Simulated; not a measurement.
This script for a rigid scan of one bond length of CClF₂, SMILES F[C](F)Cl with the program's Python interface holds a mistake.

`scan.py`
```python
# -*- coding: utf-8 -*-
import warnings

import dft as az
import matplotlib.pyplot as plt
import numpy as np

BASIS_SET = "def2-SVP"
FUNCTIONAL = "PBE0"

warnings.simplefilter("ignore", az.DeckWarning)

geometry_ang = [
    ("F", [-0.0699, 0.1432, 1.3874]),
    ("C", [0.0147, -0.0713, 0.0574]),
    ("F", [0.5069, -1.2432, -0.3611]),
    ("Cl", [-0.3961, 1.111, -1.104]),
]
system = az.Crystal.molecule()
for symbol, xyz in geometry_ang:
    system = system.atom(symbol, xyz)

symbols = [site.symbol for site in system.cartesian_sites]
start = np.array([site.position_ang for site in system.cartesian_sites])
axis = (start[2] - start[1]) / np.linalg.norm(start[2] - start[1])
moving = [2]
lengths, energies = [1.178, 1.231, 1.285, 1.338, 1.392, 1.445, 1.499, 1.579], []
for length in lengths:
    xyz = start.copy()
    xyz[moving] += (length - np.linalg.norm(start[2] - start[1])) * axis
    point = az.Crystal.molecule()
    for symbol, xyz in zip(symbols, xyz):
        point = point.atom(symbol, xyz.tolist())
    base = (
        point
        .basis(gaussian=BASIS_SET)
        .functional(FUNCTIONAL)
        .spin("collinear", total=1)
    )
    summary = base.run(threads=1, backend="cpu").report
    energies.append(summary["free_energy_ev"])
    print(f"r = {length:6.3f} A  E = {energies[-1]:.5f} eV  <S^2> = {abs(summary['mean_field']['state']['spin_squared']):.3f}")

fit = np.polynomial.Polynomial.fit(lengths, np.array(energies) - min(energies), 4).convert()
roots = [r.real for r in fit.deriv().roots() if abs(r.imag) < 1e-9 and fit.deriv(2)(r.real) > 0]
r_e = min(roots, key=lambda r: abs(r - lengths[int(np.argmin(energies))]))
print(f"minimum of the fit at {r_e:.4f} A, force constant {fit.deriv(2)(r_e):.2f} eV/A^2")
plt.figure(figsize=(4.5, 3))
plt.plot(lengths, np.array(energies) - min(energies), "o-")
plt.xlabel("bond length (A)")
plt.ylabel("E - E(min) (eV)")
plt.tight_layout()
plt.savefig("scan.png", dpi=100)
```

Running `python scan.py` prints:
```text
Traceback (most recent call last):
  File "scan.py", line 36, in <module>
    .basis(gaussian=BASIS_SET)
     ^^^^^
AttributeError: 'Crystal' object has no attribute 'basis'
```

Why does it end like this?

The fault: settings are called on the crystal, without .calculation(). The change:

```diff
--- before
+++ after
@@ -34,3 +34,3 @@
     base = (
-        point
+        point.calculation()
         .basis(gaussian=BASIS_SET)
```

After the fix:

Running `python scan.py` prints:
```text
r =  1.178 A  E = -18970.85523 eV  <S^2> = 0.755
r =  1.231 A  E = -18971.23611 eV  <S^2> = 0.755
r =  1.285 A  E = -18971.39284 eV  <S^2> = 0.755
r =  1.338 A  E = -18971.38441 eV  <S^2> = 0.756
r =  1.392 A  E = -18971.25946 eV  <S^2> = 0.756
r =  1.445 A  E = -18971.05773 eV  <S^2> = 0.756
r =  1.499 A  E = -18970.79803 eV  <S^2> = 0.757
r =  1.579 A  E = -18970.35301 eV  <S^2> = 0.758
minimum of the fit at 1.3075 A, force constant 49.84 eV/A^2
```

Reading the output:
- Total energies depend on the basis set; only differences at equal settings carry meaning.
- The rest of the molecule is held rigid at a force-field or estimated start geometry, and the basis set is modest; single-reference methods fail as a bond breaks.
- The species is open-shell (spin multiplicity 2).
- Hardware and time: 9.7 s on 1 thread of Intel(R) Xeon(R) 6975P-C (Granite Rapids) (shared host), peak memory 0.25 GiB.

(A comment or docstring line of the script was reworded after the run, the code is as it ran; lines on the test bed's own set-up are left out of the output.)
